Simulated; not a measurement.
Born–Oppenheimer molecular dynamics of C4H11NO (17 atoms, charge 0, multiplicity 1). It starts from a relaxed structure.

Computed with RKS BHLYP-D4/STO-3G.

```json
{
  "ensemble": "NVT, Nosé–Hoover chain",
  "time step": "0.5 fs",
  "steps asked": "166",
  "set temperature": "300 K",
  "thermostat": "time constant 100 fs, chain length 3 (defaults)",
  "seed": "109052"
}
```

Frames 1 fs apart, positions in Å.

Velocities at 15 fs (Å/ps):

```
C -6.12 -2.62 -0.47
C 6.00 4.02 -1.56
C -2.25 -2.30 2.39
O 4.66 3.04 1.65
N -1.17 -0.80 0.33
C 1.59 0.72 -0.08
H 2.87 13.69 -1.73
H -6.29 -12.12 3.74
H 10.67 -16.98 -20.59
H -10.45 -21.33 18.59
H -10.75 10.35 -6.37
H -9.48 -14.30 7.94
H -15.84 2.39 -5.42
H 0.16 10.23 -14.92
H 5.78 -14.22 -6.35
H -1.96 -1.94 -7.54
H -13.22 9.16 -1.31
```

```xyz
17
Properties=species:S:1:pos:R:3 time_fs=15 energy_less_start_eV=0.275 T=160
C -0.109 -2.235 -0.412
C 0.968 -1.139 -0.039
C 0.398 0.211 0.572
O 1.400 1.086 1.175
N -0.262 0.990 -0.553
C -1.164 2.095 -0.044
H 0.387 -3.077 -0.897
H -0.889 -1.887 -1.106
H -0.668 -2.572 0.448
H 1.553 -1.022 -0.957
H 1.692 -1.563 0.655
H -0.332 -0.036 1.381
H 1.672 1.649 0.382
H -0.906 0.342 -1.086
H -1.573 2.576 -0.940
H -2.007 1.697 0.545
H -0.568 2.790 0.546
17
Properties=species:S:1:pos:R:3 time_fs=16 energy_less_start_eV=0.360 T=117
C -0.115 -2.237 -0.413
C 0.973 -1.135 -0.041
C 0.396 0.209 0.574
O 1.405 1.089 1.176
N -0.263 0.989 -0.553
C -1.163 2.095 -0.044
H 0.391 -3.064 -0.898
H -0.893 -1.898 -1.102
H -0.657 -2.591 0.431
H 1.543 -1.038 -0.939
H 1.681 -1.554 0.652
H -0.339 -0.051 1.388
H 1.656 1.651 0.376
H -0.904 0.353 -1.099
H -1.567 2.564 -0.945
H -2.009 1.696 0.538
H -0.581 2.800 0.545
17
Properties=species:S:1:pos:R:3 time_fs=17 energy_less_start_eV=0.419 T=87
C -0.121 -2.238 -0.413
C 0.978 -1.132 -0.043
C 0.393 0.207 0.576
O 1.409 1.091 1.178
N -0.265 0.988 -0.552
C -1.161 2.094 -0.045
H 0.395 -3.054 -0.898
H -0.893 -1.904 -1.101
H -0.649 -2.615 0.427
H 1.537 -1.043 -0.932
H 1.671 -1.549 0.657
H -0.341 -0.065 1.391
H 1.642 1.652 0.370
H -0.896 0.364 -1.107
H -1.562 2.555 -0.949
H -2.008 1.698 0.533
H -0.595 2.812 0.546
17
Properties=species:S:1:pos:R:3 time_fs=18 energy_less_start_eV=0.398 T=98
C -0.125 -2.238 -0.414
C 0.980 -1.130 -0.044
C 0.390 0.205 0.577
O 1.412 1.093 1.179
N -0.266 0.988 -0.551
C -1.159 2.092 -0.046
H 0.402 -3.048 -0.900
H -0.892 -1.904 -1.102
H -0.644 -2.643 0.435
H 1.540 -1.036 -0.939
H 1.666 -1.549 0.672
H -0.337 -0.078 1.390
H 1.629 1.652 0.364
H -0.886 0.372 -1.114
H -1.557 2.551 -0.952
H -2.007 1.701 0.531
H -0.608 2.825 0.547
17
Properties=species:S:1:pos:R:3 time_fs=19 energy_less_start_eV=0.354 T=120
C -0.129 -2.237 -0.415
C 0.980 -1.129 -0.044
C 0.386 0.203 0.577
O 1.415 1.094 1.179
N -0.267 0.988 -0.550
C -1.158 2.090 -0.048
H 0.409 -3.046 -0.902
H -0.890 -1.899 -1.106
H -0.639 -2.672 0.452
H 1.549 -1.018 -0.958
H 1.664 -1.553 0.694
H -0.328 -0.089 1.385
H 1.618 1.652 0.359
H -0.875 0.377 -1.119
H -1.553 2.552 -0.955
H -2.006 1.706 0.530
H -0.620 2.837 0.548
17
Properties=species:S:1:pos:R:3 time_fs=20 energy_less_start_eV=0.362 T=116
C -0.131 -2.235 -0.415
C 0.979 -1.129 -0.044
C 0.384 0.202 0.577
O 1.417 1.095 1.179
N -0.267 0.989 -0.547
C -1.156 2.087 -0.050
H 0.418 -3.046 -0.906
H -0.891 -1.889 -1.112
H -0.633 -2.697 0.469
H 1.561 -0.991 -0.980
H 1.661 -1.559 0.717
H -0.316 -0.098 1.379
H 1.610 1.652 0.355
H -0.865 0.376 -1.125
H -1.551 2.556 -0.956
H -2.006 1.712 0.532
H -0.631 2.847 0.548
17
Properties=species:S:1:pos:R:3 time_fs=21 energy_less_start_eV=0.406 T=94
C -0.133 -2.234 -0.414
C 0.976 -1.130 -0.044
C 0.381 0.201 0.576
O 1.419 1.095 1.178
N -0.266 0.990 -0.544
C -1.155 2.083 -0.053
H 0.424 -3.046 -0.911
H -0.891 -1.876 -1.119
H -0.623 -2.715 0.481
H 1.570 -0.958 -0.995
H 1.654 -1.564 0.736
H -0.305 -0.106 1.374
H 1.604 1.652 0.353
H -0.857 0.370 -1.131
H -1.550 2.564 -0.956
H -2.006 1.718 0.536
H -0.640 2.852 0.546
17
Properties=species:S:1:pos:R:3 time_fs=22 energy_less_start_eV=0.419 T=88
C -0.133 -2.232 -0.412
C 0.974 -1.131 -0.045
C 0.380 0.200 0.574
O 1.419 1.094 1.177
N -0.265 0.991 -0.540
C -1.153 2.080 -0.056
H 0.427 -3.043 -0.915
H -0.891 -1.861 -1.123
H -0.608 -2.723 0.484
H 1.573 -0.923 -0.997
H 1.643 -1.566 0.746
H -0.297 -0.112 1.373
H 1.601 1.652 0.352
H -0.850 0.361 -1.136
H -1.550 2.573 -0.954
H -2.007 1.723 0.541
H -0.647 2.853 0.542
17
Properties=species:S:1:pos:R:3 time_fs=23 energy_less_start_eV=0.374 T=111
C -0.133 -2.231 -0.409
C 0.972 -1.134 -0.045
C 0.379 0.200 0.572
O 1.419 1.093 1.175
N -0.264 0.992 -0.535
C -1.153 2.078 -0.058
H 0.426 -3.037 -0.918
H -0.888 -1.847 -1.122
H -0.590 -2.720 0.478
H 1.567 -0.890 -0.982
H 1.628 -1.565 0.747
H -0.293 -0.117 1.378
H 1.601 1.653 0.353
H -0.841 0.351 -1.139
H -1.551 2.582 -0.951
H -2.007 1.728 0.546
H -0.651 2.849 0.536
17
Properties=species:S:1:pos:R:3 time_fs=24 energy_less_start_eV=0.313 T=143
C -0.131 -2.230 -0.407
C 0.969 -1.136 -0.046
C 0.380 0.200 0.569
O 1.418 1.091 1.172
N -0.262 0.993 -0.531
C -1.153 2.075 -0.061
H 0.421 -3.028 -0.921
H -0.883 -1.835 -1.114
H -0.570 -2.709 0.467
H 1.555 -0.860 -0.954
H 1.611 -1.561 0.739
H -0.294 -0.120 1.387
H 1.604 1.654 0.355
H -0.829 0.344 -1.137
H -1.552 2.591 -0.945
H -2.007 1.732 0.550
H -0.650 2.842 0.530
17
Properties=species:S:1:pos:R:3 time_fs=25 energy_less_start_eV=0.297 T=151
C -0.128 -2.228 -0.405
C 0.966 -1.138 -0.047
C 0.381 0.201 0.566
O 1.416 1.088 1.169
N -0.260 0.993 -0.526
C -1.154 2.073 -0.064
H 0.414 -3.019 -0.925
H -0.876 -1.825 -1.101
H -0.555 -2.693 0.458
H 1.540 -0.835 -0.918
H 1.597 -1.556 0.727
H -0.296 -0.119 1.396
H 1.610 1.657 0.357
H -0.815 0.340 -1.131
H -1.554 2.598 -0.939
H -2.006 1.736 0.553
H -0.643 2.833 0.524
17
Properties=species:S:1:pos:R:3 time_fs=26 energy_less_start_eV=0.319 T=141
C -0.123 -2.226 -0.405
C 0.962 -1.140 -0.047
C 0.382 0.201 0.563
O 1.413 1.085 1.166
N -0.258 0.993 -0.522
C -1.156 2.071 -0.067
H 0.405 -3.010 -0.932
H -0.870 -1.817 -1.083
H -0.545 -2.676 0.457
H 1.528 -0.814 -0.885
H 1.588 -1.554 0.715
H -0.299 -0.113 1.404
H 1.618 1.659 0.360
H -0.800 0.339 -1.123
H -1.556 2.603 -0.933
H -2.004 1.738 0.554
H -0.631 2.822 0.520
```

Of the whole run (83 fs, mean temperature of the second half 163 K): The conserved energy stayed within 0.21 meV per atom of its start (net change 0.076 meV per atom), so the integration is sound. The mean temperature of the second half is 46 % below the set value. A run of 0.083 ps of so small a system gives no equilibrium averages. Limits of this set-up: minimal basis.

The run took 8.3 min on 1 thread of Arm Neoverse V1 (shared host), peak memory 0.099 GiB.
